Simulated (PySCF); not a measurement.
Frontier levels across methods

Species: C₅H₈.
Geometry (PBE0-D3(BJ)/def2-SVP, Å), atoms numbered from 1 in this order:
```xyz
13
C5H8 angstrom
C      2.342    0.428    0.408
C      1.073    0.196    0.187
C     -0.201   -0.037   -0.035
C     -1.065    0.943   -0.782
C     -0.868   -1.297    0.446
H      2.679    0.952    1.310
H      3.114    0.107   -0.301
H     -0.501    1.832   -1.093
H     -1.911    1.269   -0.154
H     -1.496    0.472   -1.681
H     -1.705   -1.056    1.123
H     -0.168   -1.953    0.979
H     -1.294   -1.857   -0.404
```

Basis pcSseg-2 throughout (PySCF), one geometry. Geometry: PBE0-D3(BJ)/def2-SVP; no solvent, vibrations or thermal averaging.

**Question.** How do the orbital energies, the gap and the dipole change with the method?

**Answer.** 
```json
{"method": "BLYP", "kind": "GGA", "HOMO (eV)": "-5.62", "LUMO (eV)": "-0.44", "gap (eV)": "5.18", "μ (D)": "0.63", "SCF cycles": "15"}
{"method": "B97-D", "kind": "GGA", "HOMO (eV)": "-5.71", "LUMO (eV)": "-0.45", "gap (eV)": "5.25", "μ (D)": "0.64", "SCF cycles": "14"}
{"method": "OPBE", "kind": "GGA", "HOMO (eV)": "-5.72", "LUMO (eV)": "-0.47", "gap (eV)": "5.25", "μ (D)": "0.64", "SCF cycles": "16"}
{"method": "PBE", "kind": "GGA", "HOMO (eV)": "-5.75", "LUMO (eV)": "-0.56", "gap (eV)": "5.18", "μ (D)": "0.64", "SCF cycles": "15"}
{"method": "KT2", "kind": "GGA", "HOMO (eV)": "-5.77", "LUMO (eV)": "-0.55", "gap (eV)": "5.22", "μ (D)": "0.61", "SCF cycles": "16"}
{"method": "KT3", "kind": "GGA", "HOMO (eV)": "-5.80", "LUMO (eV)": "-0.55", "gap (eV)": "5.26", "μ (D)": "0.60", "SCF cycles": "14"}
{"method": "BP86", "kind": "GGA", "HOMO (eV)": "-5.83", "LUMO (eV)": "-0.62", "gap (eV)": "5.21", "μ (D)": "0.64", "SCF cycles": "15"}
{"method": "LDA", "kind": "LDA", "HOMO (eV)": "-5.85", "LUMO (eV)": "-0.77", "gap (eV)": "5.08", "μ (D)": "0.65", "SCF cycles": "14"}
{"method": "B97-2", "kind": "global hybrid", "HOMO (eV)": "-6.63", "LUMO (eV)": "0.40", "gap (eV)": "7.03", "μ (D)": "0.63", "SCF cycles": "12"}
{"method": "B3LYP", "kind": "global hybrid", "HOMO (eV)": "-6.67", "LUMO (eV)": "0.21", "gap (eV)": "6.88", "μ (D)": "0.63", "SCF cycles": "13"}
{"method": "PBE0", "kind": "global hybrid", "HOMO (eV)": "-6.87", "LUMO (eV)": "0.45", "gap (eV)": "7.32", "μ (D)": "0.63", "SCF cycles": "12"}
{"method": "mPW1PW91", "kind": "global hybrid", "HOMO (eV)": "-6.89", "LUMO (eV)": "0.44", "gap (eV)": "7.33", "μ (D)": "0.63", "SCF cycles": "12"}
{"method": "BHandHLYP", "kind": "global hybrid", "HOMO (eV)": "-7.88", "LUMO (eV)": "1.05", "gap (eV)": "8.93", "μ (D)": "0.64", "SCF cycles": "12"}
{"method": "CAM-B3LYP", "kind": "range-separated hybrid", "HOMO (eV)": "-8.18", "LUMO (eV)": "1.22", "gap (eV)": "9.40", "μ (D)": "0.62", "SCF cycles": "12"}
{"method": "wB97X-D", "kind": "range-separated hybrid", "HOMO (eV)": "-8.68", "LUMO (eV)": "2.25", "gap (eV)": "10.93", "μ (D)": "0.64", "SCF cycles": "12"}
{"method": "HF", "kind": "Hartree–Fock", "HOMO (eV)": "-9.40", "LUMO (eV)": "2.58", "gap (eV)": "11.98", "μ (D)": "0.68", "SCF cycles": "10"}
{"method": "LC-wPBE", "kind": "range-separated hybrid", "HOMO (eV)": "-9.52", "LUMO (eV)": "2.36", "gap (eV)": "11.88", "μ (D)": "0.61", "SCF cycles": "12"}
```

The HOMO spans 3.90 eV, from BLYP down to LC-wPBE, and the gap runs from 5.08 eV (LDA) to 11.98 eV (HF). Over the methods BLYP (0 %), B97-D (0 %), OPBE (0 %), PBE (0 %), KT2 (0 %), KT3 (0 %), BP86 (0 %), LDA (0 %), B97-2 (21 %), B3LYP (20 %), PBE0 (25 %), mPW1PW91 (25 %), BHandHLYP (50 %), HF (100 %), a straight line through the gap against the share of exact exchange rises by 0.70 eV for each 10 % (correlation coefficient 0.995). The dipole ranges from 0.60 D (KT3) to 0.68 D (HF). This basis has no diffuse functions.

Reference dipole: 0.55 D (measured, gas; NIST CCCBDB Release 22 (SRD 101), experimental dipoles); nearest here: KT3 (0.60 D) and KT2 (0.61 D). 

The vertical ΔSCF ionisation energy at PBE0/def2-SVPD is 8.88 eV; −ε(HOMO) comes closest to it with wB97X-D (8.68 eV).

Time and hardware: 18 timed runs behind this (inputs of 13 atoms) took 13 to 64 s of wall time each (median 38 s), on one thread of Arm Neoverse V2 (where recorded). Of these: HF/pcSseg-2 NMR shielding, 13 s; PBE0/pcSseg-2 NMR shielding, 28 s; B97-2/pcSseg-2 NMR shielding, 36 s; PBE/pcSseg-2 NMR shielding, 38 s; TDDFT PBE0/def2-SVPD, 55 s; CAM-B3LYP/pcSseg-2 NMR shielding, 64 s. Each time covers all that its run computed. Some hosts were shared with other jobs, which can slow a run.
